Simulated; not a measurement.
Reaction: C3H5 (SMILES C=[C]C, doublet) → C3H5 (SMILES C1C[CH]1, doublet)
Each species at its own B3LYP-D3(BJ)/def2-TZVP minimum.

Property: isomerisation energy (enthalpy at 298 K, B3LYP-D3(BJ) rigid-rotor harmonic-oscillator terms), in kJ/mol. UHF or UKS for unpaired electrons; spin-orbit terms are left out. CBS(X,Y): correlation extrapolated as X^-3, Hartree-Fock from the larger set. A bracket is a step between two methods taken in the basis named. The functionals are non-relativistic, so their misses hold any scalar relativity. Double hybrids freeze cores in their MP2 part. 'core' is core correlation in cc-pwCVTZ, 'X2C' scalar relativity in cc-pVTZ-DK, both at CCSD(T). The UHF reference of C3H5 (C=[C]C, doublet) is spin-contaminated (<S^2> up to 0.16 over the pure value in the sets run).

CCSD(T)/CBS(cc-pVTZ,cc-pVQZ) + [CCSDT(Q) - CCSD(T)]/cc-pVDZ + core + X2C gives 38.9 kJ/mol.

Task: What does PBE/def2-TZVPD give here, and how do the other levels compare?

Result: PBE gives 31.5 kJ/mol, 7.4 kJ/mol below it. Differences of the others: r2SCAN/def2-TZVPD -7.0; B3LYP/def2-TZVPD 6.7; wB97M-V/def2-TZVPD -7.1; B2PLYP/def2-TZVPD 2.4; CCSD(T)/CBS(cc-pVTZ,cc-pVQZ) + core + X2C -1.9 kJ/mol. Nearer than PBE: r2SCAN/def2-TZVPD, B3LYP/def2-TZVPD, wB97M-V/def2-TZVPD, B2PLYP/def2-TZVPD, CCSD(T)/CBS(cc-pVTZ,cc-pVQZ) + core + X2C.
